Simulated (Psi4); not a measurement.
# CH4N2S (thiourea) at HF/def2-SVPD

Aim: the vertical ionisation energy of CH4N2S (thiourea) at HF/def2-SVPD, from 2 runs. 

Program for the calculation: Psi4 1.11.

1 further run of the same task is left out (it didn't finish).

## 1. The system as given

The species is CH4N2S (8 atoms), meant as a singlet with charge 0. SMILES: `NC(N)=S`. The coordinates come from a PBE0-D4/def2-TZVP relaxation. This is one conformer, not always the lowest.

Bond lengths: N1–C2 1.355 Å, C2–N3 1.355 Å, C2–S4 1.656 Å, N1–H5 1.005 Å, N1–H6 1.007 Å, N3–H7 1.005 Å, N3–H8 1.007 Å. Angles: N1–C2–N3 114.9°, N1–C2–S4 122.5°, N3–C2–S4 122.5°, C2–N1–H5 115.6°, C2–N1–H6 120.3°, C2–N3–H7 115.6°, C2–N3–H8 120.3°, H5–N1–H6 117.1°, H7–N3–H8 117.1°.

## 2. Energy and gradient at HF/def2-SVPD

ch4n2s.json reads:

```json
{
  "schema_name": "qcschema_input",
  "schema_version": 1,
  "molecule": {
    "schema_name": "qcschema_molecule",
    "schema_version": 2,
    "symbols": ["N", "C", "N", "S", "H", "H", "H", "H"],
    "geometry": [0.26299318, 2.12535608, -0.59490468, -0.39899677, -0.34685923, -0.66093171, 0.23712283, -1.69060568, 1.42334172, -1.87436265, -1.62943525, -3.10482002, -0.41967038, 3.19552688, -2.00634112, 0.58505921, 2.98805385, 1.06975506, -0.00931635, -3.56846433, 1.29569072, 1.61720872, -1.07359121, 2.57821004],
    "molecular_charge": 0,
    "molecular_multiplicity": 1,
    "fix_symmetry": "c1"
  },
  "driver": "gradient",
  "model": {
    "method": "scf",
    "basis": "def2-SVPD"
  },
  "keywords": {
    "puream": true,
    "e_convergence": 1e-09,
    "d_convergence": 1e-08,
    "scf_type": "pk",
    "scf_properties": ["MAYER_INDICES", "WIBERG_LOWDIN_INDICES", "DIPOLE"]
  }
}
```

The run is started by

```
$ psi4 --qcschema ch4n2s.json -n 1 --memory 1600MB
```

stdout:

```text
[...]
  Running in c1 symmetry.
[...]
  Nuclear repulsion =  158.226581208319743
[...]
  Multiplicity = 1
[...]
  Nalpha       = 20
  Nbeta        = 20
[...]
    Number of basis functions: 119
[...]
   @RHF iter   1:  -546.30812610538067   -2.94202e-01   3.70211e-03 DIIS/ADIIS
[...]
   @RHF iter  12:  -546.42175124932078   -9.66338e-12   4.26000e-09 DIIS
[...]
    Orbital Energies [Eh]
    ---------------------
    Doubly Occupied:
       1A    -91.861491     2A    -15.610334     3A    -15.610293
       4A    -11.383927     5A     -8.896264     6A     -6.584977
       7A     -6.581747     8A     -6.580825     9A     -1.303727
      10A     -1.188588    11A     -0.981882    12A     -0.829824
      13A     -0.754637    14A     -0.733025    15A     -0.663287
      16A     -0.587268    17A     -0.516847    18A     -0.446544
      19A     -0.330462    20A     -0.325214
[...]
  @RHF Final Energy:  -546.42175124932078
   => Energetics <=
    Nuclear Repulsion Energy =            158.2265812083197432
    One-Electron Energy =               -1065.7543392726474849
    Two-Electron Energy =                 361.1060068150069355
    Total Energy =                       -546.4217512493207778
[...]
 Multipole Moments:
 ------------------------------------------------------------------------------------
     Multipole            Electronic (a.u.)      Nuclear  (a.u.)        Total (a.u.)
 ------------------------------------------------------------------------------------
 L = 1.  Multiply by 2.5417464519 to convert [e a0] to [Debye]
 Dipole X            :         -1.3052245            2.3207811            1.0155567
 Dipole Y            :         -1.1346498            2.0175071            0.8828573
 Dipole Z            :         -2.1620598            3.8442639            1.6822041
 Magnitude           :                                                    2.1542059
[...]
  -Total Gradient:
     Atom            X                  Y                   Z
    ------   -----------------  -----------------  -----------------
       1        0.005893976266    -0.000624540675     0.000334164994
       2       -0.009906069621    -0.008608535030    -0.016412466447
       3       -0.003270234330     0.002893269465     0.004016508450
       4        0.004904487361     0.004263150429     0.008124927974
       5       -0.003903943165     0.002838314741    -0.006439790258
       6        0.000819327561     0.004324093820     0.007771774741
       7       -0.001475076737    -0.007506109239    -0.002472142891
       8        0.006937532660     0.002420356482     0.005077023427
[...]
```

The result, in JSON:

```text
{
 "driver": "gradient",
 "model": {
  "method": "scf",
  "basis": "def2-SVPD"
 },
 "success": true,
 "return_result": [0.005893976266080916, -0.0006245406748939392, 0.00033416499376993924, -0.009906069621323302, -0.00860853503043206, -0.016412466447341317, -0.0032702343300862052, 0.0028932694653339697, 0.004016508449705275, 0.004904487361020199, 0.0042631504289362965, 0.0081249279735075, -0.0039039431650788187, 0.0028383147414217103, -0.006439790257565248, 0.0008193275606454137, 0.004324093819718933, 0.00777177474128532, -0.0014750767368122836, -0.0075061092388784, -0.0024721428908, 0.00693753266016317, 0.002420356482470576, 0.005077023426612204],
 "properties": {
  "calcinfo_nbasis": 119,
  "calcinfo_nmo": 119,
  "calcinfo_nalpha": 20,
  "calcinfo_nbeta": 20,
  "calcinfo_natom": 8,
  "nuclear_repulsion_energy": 158.22658120831974,
  "return_energy": -546.4217512493208,
  "return_gradient": [0.005893976266080916, -0.0006245406748939392, 0.00033416499376993924, -0.009906069621323302, -0.00860853503043206, -0.016412466447341317, -0.0032702343300862052, 0.0028932694653339697, 0.004016508449705275, 0.004904487361020199, 0.0042631504289362965, 0.0081249279735075, -0.0039039431650788187, 0.0028383147414217103, -0.006439790257565248, 0.0008193275606454137, 0.004324093819718933, 0.00777177474128532, -0.0014750767368122836, -0.0075061092388784, -0.0024721428908, 0.00693753266016317, 0.002420356482470576, 0.005077023426612204],
  "scf_one_electron_energy": -1065.7543392726475,
  "scf_two_electron_energy": 361.10600681500694,
  "scf_dipole_moment": [1.01555667401193, 0.8828573274850557, 1.6822041135102008],
  "scf_total_energy": -546.4217512493208,
  "scf_total_gradient": [0.005893976266080916, -0.0006245406748939392, 0.00033416499376993924, -0.009906069621323302, -0.00860853503043206, -0.016412466447341317, -0.0032702343300862052, 0.0028932694653339697, 0.004016508449705275, 0.004904487361020199, 0.0042631504289362965, 0.0081249279735075, -0.0039039431650788187, 0.0028383147414217103, -0.006439790257565248, 0.0008193275606454137, 0.004324093819718933, 0.00777177474128532, -0.0014750767368122836, -0.0075061092388784, -0.0024721428908, 0.00693753266016317, 0.002420356482470576, 0.005077023426612204],
  "scf_iterations": 12
 }
}
```

It took 7.5 s on 1 thread of Intel Xeon 6975P-C (Granite Rapids), shared host; peak memory 0.57 GiB.

## 3. The doublet cation, same level

ch4n2s.dat reads:

```
memory 1600 mb

molecule system {
  1 2
  N      0.139170     1.124690    -0.314810
  C     -0.211140    -0.183550    -0.349750
  N      0.125480    -0.894630     0.753200
  S     -0.991870    -0.862260    -1.643000
  H     -0.222080     1.691000    -1.061710
  H      0.309600     1.581210     0.566090
  H     -0.004930    -1.888350     0.685650
  H      0.855790    -0.568120     1.364330
  symmetry c1
  no_reorient
  no_com
}

set basis def2-SVPD
set reference uhf
set puream true
set e_convergence 1e-09
set d_convergence 1e-08
set scf_type pk
set maxiter 100

gradient("hf")
```

The run is started by

```
$ psi4 -n 1 ch4n2s.dat ch4n2s.out
```

ch4n2s.out, cut to the lines that bear on the results:

```text
[...]
  Running in c1 symmetry.
[...]
  Nuclear repulsion =  158.226581151710548
[...]
  Multiplicity = 2
[...]
  Nalpha       = 20
  Nbeta        = 19
[...]
    Number of basis functions: 119
[...]
   @UHF iter   1:  -546.04793388544726   -3.40100e-02   3.48025e-03 ADIIS/DIIS
[...]
   @UHF iter  18:  -546.15388560404153   -8.41283e-12   5.91420e-09 DIIS
[...]
   @S^2 Observed:                7.631456777E-01
[...]
  @UHF Final Energy:  -546.15388560404153
   => Energetics <=
    Nuclear Repulsion Energy =            158.2265811517105476
    One-Electron Energy =               -1055.3994830659853505
    Two-Electron Energy =                 351.0190163102333258
    Total Energy =                       -546.1538856040415340
  UHF NO Occupations:
  HONO-2 :   18  A 1.9994097
  HONO-1 :   19  A 1.9943052
[...]
 Multipole Moments:
 ------------------------------------------------------------------------------------
     Multipole            Electronic (a.u.)      Nuclear  (a.u.)        Total (a.u.)
 ------------------------------------------------------------------------------------
 L = 1.  Multiply by 2.5417464519 to convert [e a0] to [Debye]
 Dipole X            :         26.8781511          -27.1096897           -0.2315386
 Dipole Y            :         23.3660659          -23.5673414           -0.2012755
 Dipole Z            :         44.5227647          -44.9063367           -0.3835720
 Magnitude           :                                                    0.4911715
[...]
  -Total Gradient:
     Atom            X                  Y                   Z
    ------   -----------------  -----------------  -----------------
       1        0.026791973965     0.029195226888     0.019784628208
       2       -0.051697405470    -0.044939500555    -0.085638113166
       3        0.010963497491     0.003614856419     0.042760669975
       4        0.019019791131     0.016534108611     0.031506175369
       5       -0.007246041743    -0.006090006395    -0.004875757659
       6       -0.001027493875     0.003215901254     0.004481124836
       7       -0.001916837715    -0.001867068786    -0.010304123631
       8        0.005112516205     0.000336482555     0.002285396067
[...]
```

Wall time 9 s (1 thread of Intel Xeon 6975P-C (Granite Rapids), shared host); peak memory 0.57 GiB.

## 4. Summary of results

At HF/def2-SVPD:

```
                                          quantity          value
                      singlet CH4N2S: total energy  -546.42175 Eh
                     singlet CH4N2S: dipole moment         5.48 D
                       singlet CH4N2S: HOMO energy       -8.85 eV
                       singlet CH4N2S: LUMO energy        2.35 eV
                     singlet CH4N2S: HOMO–LUMO gap       11.20 eV
          singlet CH4N2S: largest force on an atom     1.081 eV/Å
                      doublet cation: total energy  -546.15389 Eh
doublet cation: HOMO energy (highest over α and β)      -16.34 eV
 doublet cation: LUMO energy (lowest over α and β)       -5.96 eV
                              doublet cation: ⟨S²⟩          0.763
          doublet cation: largest force on an atom     5.639 eV/Å
vertical ionisation energy (to the doublet cation)       7.289 eV
```

Removing an electron at fixed nuclei costs 7.29 eV (703 kJ/mol). The largest force (singlet CH4N2S) is 1.08 eV/Å: the shape isn't a stationary point for this species at this level. −ε(HOMO) before ionisation, 8.85 eV, is 1.56 eV above this ionisation energy.
